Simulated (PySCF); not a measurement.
C4H9NO.
SMILES: `O=C(N)C(C)C`

Torsions of this conformer, `[CH3:1][CH:2]([CH3:3])[C:4]([NH2:5])=[O:6]`: C1–C2–C4–N5 85°, H–N5–C4–C2 -177°, H–N5–C4–C2 4°.

The closed-shell ground state was solved at several levels (PySCF, density fitting, gas phase, non-relativistic). Geometry: PBE0-D3(BJ)/def2-SVP, one conformer, isolated molecule.

```csv
level,basis functions,total energy (Eh),HOMO (eV),LUMO (eV),gap (eV),dipole (D)
B3LYP/def2-SVPD,195,-287.6603,-7.08,0.08,7.16,3.78
KT2/pcSseg-2,342,-292.6715,-5.87,-0.54,5.33,3.57
PBE0/pcSseg-1,147,-287.4799,-7.21,0.82,8.03,3.72
```

(1) What might B3LYP/pcJ-1 (252 basis functions) give for the same quantities?

(2) Over all these levels, which gives the widest orbital gap and which the narrowest?

(3) How far do the dipole and the HOMO energy spread over the levels?

Results:

(1) Total energy -287.8667 Eh, HOMO -6.93 eV, LUMO 0.54 eV, gap 7.47 eV, dipole 3.72 D.

(2) PBE0/pcSseg-1 (global hybrid, 25 % exact exchange) has the widest, 8.03 eV, and KT2/pcSseg-2 (GGA) the narrowest, 5.33 eV. Functional and basis both differ between the two, so the spread mixes both effects.

(3) The dipole runs from 3.57 to 3.78 D (mean 3.70 D) and the HOMO from -7.21 to -5.87 eV.

Wall time of the runs with 15 atoms in the input: PBE0/pcSseg-1 NMR shielding, 16 s; TDDFT B3LYP/def2-SVPD, 26 s; B3LYP/pcJ-1 indirect spin-spin coupling, 40 s; KT2/pcSseg-2 NMR shielding, 66 s. They ran on one thread of Arm Neoverse V2. Each time covers all that its run computed. The hosts were shared with other jobs, which can slow a run.
